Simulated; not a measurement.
Input file:

```yaml
crystal:
  periodic: [false, false, false]
  atoms:
    - {symbol: Ga, position_ang: [0.000000, 0.000000, 0.000000]}
    - {symbol: H, position_ang: [1.559485, 1.587211, 3.235747]}
    - {symbol: H, position_ang: [-1.583410, -1.563285, 3.235775]}
    - {symbol: H, position_ang: [-1.563264, 1.559463, -3.247395]}
    - {symbol: H, position_ang: [1.587189, -1.583389, -3.224128]}
basis:
  gaussian: {orbitals: cc-pVDZ, fitting: {mean_field: def2-universal-jkfit}, point_charges: [{charge: 0.50, position_ang: [4.218, -0.755, -0.180]}]}
total_charge: 1
magnetization: {spin_polarized: false, initial_magnetization: 2}
hamiltonian: {xc: {name: r2SCAN}}
correlation: {method: bccd_t, electrons: valence}
output: {forces: true}
```

```sh
$ dft run in.yaml --threads 1 --pin off --events-out ev --progress --plain --max-ram 2393MiB
```

(1) Roughly how long does this take on 1 thread of Arm Neoverse N1, shared host, and how much host memory?

```
338 factors; integrals over basis functions are off by at most 6.8e-1 eV
mean field evaluation 1: about -52411.8602 eV, gradient 1.8e1 eV
mean field evaluation 2: about -52411.8578 eV, gradient 1.8e1 eV
mean field evaluation 4: about -52396.0147 eV, gradient 2.8e1 eV
mean field evaluation 8: about -52419.5414 eV, gradient 1.9e0 eV
mean field evaluation 16: about -52419.3119 eV, gradient 3.5e0 eV
mean field evaluation 32: about -52419.3919 eV, gradient 1.4e-2 eV
mean field -52419.60452441 eV, -1926.3849349881 hartree, gradient 2.7e-6 eV, S^2 2.000000; 2 other end points of the search recorded, 0 dependent functions left out
mean field evaluation 64: about -52368.4310 eV, gradient 8.6e0 eV
unrestricted determinant -52379.90825828 eV, -1924.9261241146 hartree, S^2 3.0000
9 core orbitals not correlated: weight in the atoms' cores, before any rotation towards them, 1.000 or more for the frozen orbitals, at most 0.000 for the correlated occupied ones
reference -52373.42528122 eV, -1924.6878791020 hartree; 9, 7 occupied and 29, 31 virtual orbitals, 338 factors
second order -6.88986563 eV of doubles, -0.52416301 eV of singles
cycle   1  -3.85084101 eV  change    -1.3e0 eV  update   1.6e-1
cycle   2  -4.79393352 eV  change   -9.4e-1 eV  update   1.4e-1
cycle   3  -5.54677927 eV  change   -7.5e-1 eV  update   1.2e-1
...
cycle  17  -7.88835086 eV  change    1.0e-4 eV  update   1.0e-5
cycle  18  -7.88836991 eV  change   -1.9e-5 eV  update   4.3e-6
cycle  19  -7.88835493 eV  change    1.5e-5 eV  update   1.8e-6
cycle  20  -7.88835508 eV  change   -1.5e-7 eV  update   8.5e-7
cycle  21  -7.88835829 eV  change   -3.2e-6 eV  update   5.4e-7
cycle  22  -7.88835617 eV  change    2.1e-6 eV  update   3.7e-7
cycle  23  -7.88835941 eV  change   -3.2e-6 eV  update   3.1e-7
cycle  24  -7.88835941 eV  change   -4.2e-9 eV  update   2.4e-7
cycle  25  -7.88836098 eV  change   -1.6e-6 eV  update   3.5e-7
cycle  26  -7.88836370 eV  change   -2.7e-6 eV  update   2.8e-7
perturbative correction -0.04050389 eV, -0.0014884907 hartree
WARN: these amplitudes may be one of several solutions (largest doubles amplitude 0.93, level shift 13.43 eV)
the calculation of the forces begins
Total energy: -52381.35414881 eV, -1924.9792596115 hartree
Atom 0 at     0.000000     0.000000     0.000000 Å, force    -0.363965     0.065432     0.012476 eV/Å
Atom 1 at     1.559485     1.587211     3.235747 Å, force    -0.006286    -0.006198    -0.013693 eV/Å
Atom 2 at    -1.583410    -1.563285     3.235775 Å, force     0.007074     0.007150    -0.015757 eV/Å
Atom 3 at    -1.563264     1.559463    -3.247395 Å, force     0.008720    -0.008824     0.018109 eV/Å
Atom 4 at     1.587189    -1.583389    -3.224128 Å, force    -0.007430     0.007192     0.014236 eV/Å
Dipole moment:    -0.086617     0.015488     0.002946 e Å
```

Forces (eV/Å):
```
Ga  -0.364  0.065  0.012
H   -0.006 -0.006 -0.014
H    0.007  0.007 -0.016
H    0.009 -0.009  0.018
H   -0.007  0.007  0.014
```

Results:

(1) 28 s wall and 0.27 GiB.
